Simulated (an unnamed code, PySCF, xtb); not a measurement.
Bonds broken one at a time in the series allenyl-X. Isolated molecules, 0 K electronic values unless said otherwise. One relaxed conformer stands for each flexible species; it need not be the lowest. Strings in code marks are SMILES.

Quantity: homolytic bond dissociation enthalpy at 298 K (no spin–orbit term), in eV. The restricted reference of `C=C=CF` is unstable towards unrestricted orbitals. Enthalpy corrections at 298 K come from GFN2-xTB frequencies (xtb).

Level 1: ωB97X-D3(BJ)/def2-TZVP // B3LYP-D3(BJ)/def2-TZVP (PySCF)
Level 2: frozen-core MP2/def2-TZVPP // B3LYP-D3(BJ)/def2-TZVP (unnamed code)
Level 3: B3LYP/6-31G* // B3LYP-D3(BJ)/def2-TZVP (PySCF)
Level 4: PBE/6-31G* // B3LYP-D3(BJ)/def2-TZVP (PySCF)

```csv
species,level 2,level 3,level 4
"C–Se bond of `C=C=C[SeH]`, giving `[CH]=C=C` and `[SeH]`",2.90,2.30,2.62
"O–C bond of `C=C=COC`, giving `C=C=C[O]` and `[CH3]`",3.46,2.56,2.73
"C–F bond of `C=C=CF`, giving `[CH]=C=C` and `[F]`",4.68,4.31,4.71
"C–C bond of `C=C=CC`, giving `[CH3]` and `[CH]=C=C`",3.88,3.45,3.69
"C–O bond of `C=C=CO`, giving `[CH]=C=C` and `[OH]`",4.16,3.68,4.06
```

### Question
What does level 1 give for each?

### Answer

- C–Se bond of `C=C=C[SeH]`, giving `[CH]=C=C` and `[SeH]`: 2.52
- O–C bond of `C=C=COC`, giving `C=C=C[O]` and `[CH3]`: 2.68
- C–F bond of `C=C=CF`, giving `[CH]=C=C` and `[F]`: 4.26
- C–C bond of `C=C=CC`, giving `[CH3]` and `[CH]=C=C`: 3.56
- C–O bond of `C=C=CO`, giving `[CH]=C=C` and `[OH]`: 3.67
